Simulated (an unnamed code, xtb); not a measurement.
**Loss of CH4: C3H4F2 → C2F2 + CH4**

Species: C3H4F2 `C=C(F)CF`, singlet; C2F2 `FC#CF`, singlet; CH4 (methane) `C`, singlet. 

Shapes, held fixed at every level: PBE0-D4/def2-TZVP. Flexible molecules stand in one conformer, not always the lowest. Programs: unnamed code, xtb 6.7.1. The zero-point and thermal change to 298 K, harmonic and unscaled (PBE0-D4/def2-TZVP), is -10.9 kJ/mol.

| level | kind | ΔH(298 K) (kJ/mol) | less CCSD(T)/CBS estimate | core time (sum over the molecules) |
| --- | --- | --- | --- | --- |
| GFN1-xTB | semi-empirical | +204.2 | -86.5 | – |
| SPW92/def2-TZVPP | LDA | +311.6 | +20.9 | 4.5 s |
| PBE-D4/def2-TZVPP | GGA | +283.8 | -6.9 | 9.1 s |
| PBE0-D4/def2-TZVPP | global hybrid | +297.5 | +6.8 | 9.5 s |
| B2PLYP/def2-TZVPP | double hybrid | +278.4 | -12.3 | 18 s |
| MP2/def2-SVP | perturbation theory | +271.4 | -19.3 | – |
| CCSD(T)/def2-SVP | coupled cluster or CI | +278.7 | -12.0 | 14 s |
| CCSD/def2-SVP | coupled cluster or CI | +280.5 | -10.2 | – |
| CCSD(T)/CBS estimate | coupled cluster or CI | +290.7 | 0.0 | 7.4 min |

The highest level, CCSD(T)/CBS estimate, gives ΔH(298 K) = +290.7 kJ/mol; the levels span +204.2 to +311.6. GFN1-xTB strays far from the other rows. The column of differences is taken from that level and isn't an error. No measured value is set beside it here. The CBS estimate extrapolates MP2 from def2-TZVPP and def2-QZVPP and adds CCSD(T) − MP2 in the triple-zeta set, cores frozen. Core time is wall time times threads, on shared x86 and Arm servers, and rough.

Time and hardware: 24 of the runs behind this, on 1 to 2 threads of various AMD EPYC, Arm Neoverse and Intel Xeon processors (where recorded). Of these: PBE0-D4/def2-TZVP vibrational analysis in the unnamed code (3 runs, 4 to 9 atoms), 1.7 s to 2.2 min each on 2 threads. Some hosts were shared with other jobs. The unnamed code was a development build.
